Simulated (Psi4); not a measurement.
# SiS (SMILES [Si-]#[S+]) at MP2/cc-pVTZ

Aim: the vertical ionisation energy of SiS at MP2/cc-pVTZ, from 2 runs. 

Program for the calculation: Psi4 1.11.

**1. The molecule**

SiS has 2 atoms, charge 0, and is taken as a singlet. SMILES: `[Si-]#[S+]`. The bond length is the measured one.

Bond lengths: Si1–S2 1.929 Å.

**2. The energy at MP2/cc-pVTZ**

The input, ssi.xyz:

```xyz
2
SSi
Si     0.000000     0.000000     0.000000
S      0.000000     0.000000     1.929321
```

The input, ssi.py:

```python
import psi4

psi4.set_memory(1600000000)
psi4.set_num_threads(1)
psi4.core.set_output_file('run.log', False)

with open('ssi.xyz') as f:
    atoms = ''.join(f.readlines()[2:])
geom = psi4.geometry('0 1\n' + atoms + 'symmetry c1\nno_reorient\nno_com')

psi4.set_options({
    'puream': True,
    'e_convergence': 1e-09,
    'd_convergence': 1e-08,
    'scf_type': 'pk',
    'num_frozen_docc': 10,
    'mp2_type': 'conv',
})

E = psi4.energy('mp2/cc-pVTZ', molecule=geom)
print(f'mp2/cc-pVTZ energy: {E:.10f} Eh')
```

Run with:

```
$ python ssi.py
```

run.log:

```text
[...]
  Running in c1 symmetry.
[...]
  Nuclear repulsion =   61.439073741528752
[...]
  Multiplicity = 1
[...]
  Nalpha       = 15
  Nbeta        = 15
[...]
    Number of basis functions: 68
[...]
   @RHF iter   1:  -686.47469103268691   -5.84126e-01   3.56847e-03 DIIS/ADIIS
[...]
   @RHF iter  10:  -686.50649015151987   -6.93490e-12   6.12097e-09 DIIS
[...]
    Orbital Energies [Eh]
    ---------------------
    Doubly Occupied:
       1A    -91.937570     2A    -68.838636     3A     -8.941929
       4A     -6.622043     5A     -6.621347     6A     -6.621347
       7A     -6.183743     8A     -4.284427     9A     -4.284408
      10A     -4.284408    11A     -0.940980    12A     -0.572603
      13A     -0.389279    14A     -0.388315    15A     -0.388315
[...]
  @RHF Final Energy:  -686.50649015151987
   => Energetics <=
    Nuclear Repulsion Energy =             61.4390737415287518
    One-Electron Energy =               -1073.2924283058391666
    Two-Electron Energy =                 325.3468644127906373
    Total Energy =                       -686.5064901515197562
[...]
 Multipole Moments:
 ------------------------------------------------------------------------------------
     Multipole            Electronic (a.u.)      Nuclear  (a.u.)        Total (a.u.)
 ------------------------------------------------------------------------------------
 L = 1.  Multiply by 2.5417464519 to convert [e a0] to [Debye]
 Dipole X            :          0.0000000            0.0000000            0.0000000
 Dipole Y            :         -0.0000000            0.0000000           -0.0000000
 Dipole Z            :        -59.2316901           58.3342128           -0.8974773
 Magnitude           :                                                    0.8974773
[...]
	SCS-MP2 Total Energy (a.u.)        :  -686.76404376573555
	SOS-MP2 Total Energy (a.u.)        :  -686.76313949316466
	SCSN-MP2 Total Energy (a.u.)       :  -686.61550382791586
[...]
	SOS-PI-MP2 Total Energy (a.u.)     :  -686.78288175021430
[...]
	MP2 Total Energy (a.u.)            :  -686.76585231087722
[...]
```

Standard output:

```text
mp2/cc-pVTZ energy: -686.7658523109 Eh
```

It took 14 s on 1 thread of Intel Xeon Platinum 8259CL at 2.50GHz (Skylake/Cascade Lake), shared host; peak memory 0.43 GiB.

**3. The doublet cation at the same level**

The input, ssi_ase.py:

```python
import numpy as np
from ase.calculators.psi4 import Psi4
from ase import Atoms

a = Atoms(['Si', 'S'], positions=[
    [0.000000, 0.000000, 0.000000],
    [0.000000, 0.000000, 1.929321],
])
calc = Psi4(atoms=a, method='mp2', basis='cc-pVTZ', memory='1600MB', num_threads=1, charge=1, multiplicity=2, label='ssi', reference='uhf')
calc.psi4.set_options({'puream': True, 'e_convergence': 1e-09, 'd_convergence': 1e-08, 'scf_type': 'pk', 'num_frozen_docc': 10, 'mp2_type': 'conv', 'maxiter': 100})
a.calc = calc

print(f'energy: {a.get_potential_energy():.6f} eV')
```

Run with:

```
$ python ssi_ase.py
```

ssi.dat:

```text
[...]
  Running in c1 symmetry.
[...]
  Nuclear repulsion =   61.439073741528745
[...]
  Multiplicity = 2
[...]
  Nalpha       = 15
  Nbeta        = 14
[...]
    Number of basis functions: 68
[...]
   @UHF iter   1:  -686.06428691827693   -1.73722e-01   4.35574e-03 DIIS/ADIIS
[...]
   @UHF iter  17:  -686.15029180855311   -3.29692e-12   6.16179e-09 DIIS
[...]
   @S^2 Observed:                7.896146670E-01
[...]
    Orbital Energies [Eh]
    ---------------------
    Alpha Occupied:
       1A    -92.239265     2A    -69.165360     3A     -9.239083
       4A     -6.928805     5A     -6.916119     6A     -6.916119
       7A     -6.505430     8A     -4.612704     9A     -4.603218
      10A     -4.603218    11A     -1.240118    12A     -0.878694
      13A     -0.716435    14A     -0.653681    15A     -0.653681
    Alpha Virtual:
      16A     -0.225513    17A     -0.225513    18A     -0.081395
      19A      0.036435    20A      0.088632    21A      0.088632
      22A      0.089499    23A      0.089499    24A      0.097327
      25A      0.129023    26A      0.163731    27A      0.163731
[...]
  @UHF Final Energy:  -686.15029180855311
   => Energetics <=
    Nuclear Repulsion Energy =             61.4390737415287447
    One-Electron Energy =               -1064.4235229454982345
    Two-Electron Energy =                 316.8341573954163550
    Total Energy =                       -686.1502918085531064
  UHF NO Occupations:
  HONO-2 :   13  A 1.9983215
  HONO-1 :   14  A 1.9834725
[...]
 Multipole Moments:
 ------------------------------------------------------------------------------------
     Multipole            Electronic (a.u.)      Nuclear  (a.u.)        Total (a.u.)
 ------------------------------------------------------------------------------------
 L = 1.  Multiply by 2.5417464519 to convert [e a0] to [Debye]
 Dipole X            :          0.0000000            0.0000000            0.0000000
 Dipole Y            :          0.0000000            0.0000000            0.0000000
 Dipole Z            :         -1.6716574            0.0013275           -1.6703299
 Magnitude           :                                                    1.6703299
[...]
	SCS-MP2 Total Energy (a.u.)        :  -686.38150374048701
	SOS-MP2 Total Energy (a.u.)        :  -686.36251793203644
	SCSN-MP2 Total Energy (a.u.)       :  -686.25053687717184
[...]
	SOS-PI-MP2 Total Energy (a.u.)     :  -686.39788895261700
[...]
	MP2 Total Energy (a.u.)            :  -686.38410433680747
[...]
```

On the terminal:

```text
energy: -18677.462824 eV
```

It took 12 s on 1 thread of Intel Xeon Platinum 8259CL at 2.50GHz (Skylake/Cascade Lake), shared host; peak memory 0.47 GiB.

**4. Results**

At MP2/cc-pVTZ, 10 core orbitals frozen:

| quantity | value |
| --- | --- |
| singlet SiS: total energy | -686.76585 Eh |
| singlet SiS: HOMO energy (Hartree–Fock orbitals) | -10.57 eV |
| singlet SiS: LUMO energy (Hartree–Fock orbitals) | 0.75 eV |
| singlet SiS: HOMO–LUMO gap (Hartree–Fock orbitals) | 11.32 eV |
| singlet SiS: correlation energy (10 core orbitals frozen) | -259.4 mEh |
| doublet cation: total energy | -686.38410 Eh |
| doublet cation: HOMO energy (Hartree–Fock orbitals) (highest over α and β) | -17.51 eV |
| doublet cation: LUMO energy (Hartree–Fock orbitals) (lowest over α and β) | -8.84 eV |
| doublet cation: correlation energy (10 core orbitals frozen) | -233.8 mEh |
| doublet cation: ⟨S²⟩ of the reference determinant | 0.790 |
| vertical ionisation energy (to the doublet cation) | 10.388 eV |

In words: The vertical ionisation energy comes to 10.39 eV (240 kcal/mol).
